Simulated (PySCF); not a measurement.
# CH2S− (SMILES [CH2][S-]): ROCCSD(T)/STO-6G

What is the vertical doublet–quartet gap of CH2S− at ROCCSD(T)/STO-6G? The job is set up through a Python script.

Program for the calculation: PySCF 2.14.0.

11 further runs of the same task are left out: 2 that didn't finish, 9 set aside as unsound or not needed.

## (1) Starting point

The species is CH2S− (4 atoms), meant as a doublet with charge -1. As SMILES, `[CH2][S-]`. The shape is that of a GFN2-xTB optimisation.

Bond lengths: C1–S2 1.701 Å, C1–H3 1.088 Å, C1–H4 1.088 Å. Angles: S2–C1–H3 117.7°, S2–C1–H4 117.7°, H3–C1–H4 115.3°.

## (2) A single-point energy at ROCCSD(T)/STO-6G

Input file input.py:

```python
# [CH2][S-]
from pyscf import gto, cc

system = gto.Mole()
system.atom = [
    ('C', (0.120820, -0.185020, 0.041880)),
    ('S', (-0.351220, 1.263980, 0.798430)),
    ('H', (-0.636130, -0.955650, -0.091780)),
    ('H', (0.866540, -0.123310, -0.748530)),
]
system.max_memory = 1860
system.spin = 1
system.verbose = 3
system.charge = -1
system.basis = 'sto-6g'
system.build()

calc0 = system.ROHF()
calc0.conv_tol = 1e-10
calc0.kernel()
if not calc0.converged:
    calc0 = calc0.newton().run(calc0.mo_coeff, calc0.mo_occ)

mycc = cc.CCSD(calc0, frozen=6)
mycc.kernel()
e_t = mycc.ccsd_t()
etot = mycc.e_tot + e_t
print('E(%s) = %.9f' % ('CCSD(T)', etot))
```

Run with:

```
$ OMP_NUM_THREADS=1 python input.py
```

What it wrote:

```text
converged SCF energy = -434.857403043047

WARN: RCCSD method does not support ROHF method. ROHF object is converted to UHF object and UCCSD method is called.

E(UCCSD) = -434.9402912150763  E_corr = -0.08288817202929505
UCCSD(T) correction = -0.000743207071478714
E(CCSD(T)) = -434.941034422
```

It took 1 s on 1 thread of Arm Neoverse V1, shared host; peak memory 0.12 GiB.

## (3) The quartet

Input file run.py:

```python
from pyscf import gto, scf, cc

mol = gto.M(
    atom=[
    ('C', (0.120820, -0.185020, 0.041880)),
    ('S', (-0.351220, 1.263980, 0.798430)),
    ('H', (-0.636130, -0.955650, -0.091780)),
    ('H', (0.866540, -0.123310, -0.748530)),
],
    basis='sto-6g',
    max_memory=1860,
    verbose=3,
    spin=3,
    charge=-1,
)

myscf = scf.ROHF(mol)
myscf.conv_tol = 1e-10
myscf.kernel()
if not myscf.converged:
    myscf = myscf.newton().run(myscf.mo_coeff, myscf.mo_occ)

mycc = cc.CCSD(myscf, frozen=6)
mycc.kernel()
e_t = mycc.ccsd_t()
e_final = mycc.e_tot + e_t
print('E(%s) = %.9f' % ('CCSD(T)', e_final))
```

Run with:

```
$ OMP_NUM_THREADS=1 python run.py
```

What it wrote:

```text
converged SCF energy = -434.54123657284

WARN: RCCSD method does not support ROHF method. ROHF object is converted to UHF object and UCCSD method is called.

E(UCCSD) = -434.5926551658278  E_corr = -0.05141859298819168
UCCSD(T) correction = -0.000405191325590434
E(CCSD(T)) = -434.593060357
```

It took 1 s on 1 thread of Arm Neoverse V1, shared host; peak memory 0.12 GiB.

## (4) What came out

At ROCCSD(T)/STO-6G, 6 core orbitals frozen:

```
                                            quantity          value
                               doublet: total energy  -434.94103 Eh
doublet: correlation energy (6 core orbitals frozen)      -83.6 mEh
                             doublet: (T) correction      -0.74 mEh
          doublet: ⟨S²⟩ of the reference determinant          0.750
                              doublet: T1 diagnostic          0.018
                               quartet: total energy  -434.59306 Eh
quartet: correlation energy (6 core orbitals frozen)      -51.8 mEh
                             quartet: (T) correction      -0.41 mEh
          quartet: ⟨S²⟩ of the reference determinant          3.750
                              quartet: T1 diagnostic          0.012
    vertical energy of the quartet above the doublet       9.469 eV
```

At this shape the quartet lies 9.47 eV (914 kJ/mol) above the doublet. For an anion a state so high probably lies above electron detachment. In a minimal basis such a difference can be off by several eV, whatever the method. The triples (doublet) make up 0.9 % of the correlation energy. The HOMO (doublet) lies at positive energy, 9.86 eV: the electron is unbound at this level or held by a compact basis; values depend on the basis. The triples (quartet) make up 0.8 % of the correlation energy. The HOMO (quartet) lies at positive energy, 20.84 eV: the electron is unbound at this level or held by a compact basis; values depend on the basis.
